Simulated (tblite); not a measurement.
Compound: C₅H₁₄N (charge +1).
Structure used (GFN2-xTB), in Å, numbered top down from 1:
```xyz
20
C5H14N angstrom
C     -1.642    0.888   -1.289
C     -1.850   -0.457   -0.592
C     -0.967   -0.701    0.636
C      0.515   -0.874    0.321
N      1.156    0.437    0.025
C      2.550    0.333   -0.442
H     -0.754    0.902   -1.926
H     -2.483    1.079   -1.951
H     -1.609    1.706   -0.571
H     -1.704   -1.265   -1.311
H     -2.886   -0.510   -0.259
H     -1.308   -1.617    1.117
H     -1.102    0.107    1.359
H      0.640   -1.520   -0.550
H      1.039   -1.326    1.165
H      0.567    0.901   -0.689
H      1.120    1.016    0.872
H      3.153   -0.190    0.298
H      2.972    1.323   -0.606
H      2.587   -0.223   -1.377
```

Computed with GFN2-xTB (tblite): harmonic, unscaled wavenumbers at the GFN2-xTB geometry, gas phase. The method is semi-empirical: single wavenumbers can be off by several per cent or more. One conformer, not necessarily the lowest.

Harmonic wavenumbers (cm⁻¹): 74.8, 83.8, 143.9, 230.8, 258.8, 321.2, 326.8, 371.8, 496.1, 795.6, 810.1, 831.8, 878.8, 939.8, 942.7, 1016.0, 1031.7, 1058.1, 1073.1, 1120.2, 1141.9, 1168.1, 1208.6, 1222.2, 1257.6, 1265.4, 1280.7, 1327.4, 1347.4, 1354.5, 1413.8, 1418.0, 1448.6, 1450.8, 1454.6, 1462.0, 1470.5, 1485.5, 1494.5, 1530.1, 2954.5, 2982.1, 3001.6, 3007.7, 3013.6, 3019.6, 3022.8, 3027.2, 3056.2, 3060.3, 3060.6, 3062.1, 3081.4, 3231.2.

A = 5587, B = 1967, C = 1606 MHz; mass 88.113 u (most abundant isotopes); point group C1, symmetry number 1.

Question: Zero-point energy?

Answer: ½Σν̃ = 41294 cm⁻¹ = 493.99 kJ/mol.

Question: Entropy at 350 K, 1 bar (ideal gas, RRHO, classical rotation)?

Answer: Translation 168.04, rotation 116.23, vibration 101.81: S = 386.1 J/(mol K).

Question: And Cp and H(350 K) − H(0)?

Answer: Cp = 150.26 J/(mol K), of which vibrations give 117.00 (their classical limit is 54 R = 449.0); H(350 K) − H(0) = 30.96 kJ/mol without the zero-point energy, 19.32 from vibrations.

Question: What must be added to the electronic energy to get the Gibbs energy at 350 K and 1 bar?

Answer: ZPE + [H(350 K) − H(0)] − T·S = 493.99 + 30.96 − 135.13 = 389.82 kJ/mol.

Question: Which modes carry the vibrational entropy at 350 K?

Answer: 74.8 cm⁻¹: 18.15; 83.8 cm⁻¹: 17.22; 143.9 cm⁻¹: 12.80; 230.8 cm⁻¹: 9.06; 258.8 cm⁻¹: 8.18; 321.2 cm⁻¹: 6.58 J/(mol K); the other 48 give 29.83 together.

Question: How do the functions run with temperature in this model?

Answer: 
| T (K) | S (J/(mol K)) | Cp (J/(mol K)) | H − H(0) (kJ/mol) | G − H(0) (kJ/mol) | ln q(vib) |
| --- | --- | --- | --- | --- | --- |
| 150 | 294.6 | 80.8 | 8.42 | -35.78 | 1.89 |
| 250 | 342.7 | 111.1 | 17.95 | -67.72 | 3.73 |
| 298.15 | 363.7 | 129.2 | 23.72 | -84.73 | 4.63 |
| 400 | 407.5 | 170.9 | 38.99 | -124.01 | 6.56 |
| 600 | 491.1 | 243.2 | 80.74 | -213.95 | 10.54 |
| 900 | 605.0 | 317.7 | 165.72 | -378.76 | 16.65 |

q(vib) and H(0) count from the zero-point level.

Question: Blend soft modes into free rotors: weight 1/[1 + (100 cm⁻¹/ν̃)⁴] for the oscillator and the rest for a rotor with moment μB/(μ + B), μ = h/(8π²ν), B = 10⁻⁴⁴ kg m². What vibrational entropy results?

Answer: 95.65 J/(mol K) in place of 101.81, which changes −T·S at 350 K by +2.16 kJ/mol.

Hindered rotation and anharmonicity are outside this model. Other conformers, if any are populated, would add a mixing term that is left out. The structure is chiral; the term R ln 2 for an equal mix with its mirror image is left out.

Timing: the GFN2-xTB harmonic vibrations run behind this (20 atoms in its input) took 0.53 s on one thread of Arm Neoverse V1. The host was shared, so the time is rough.
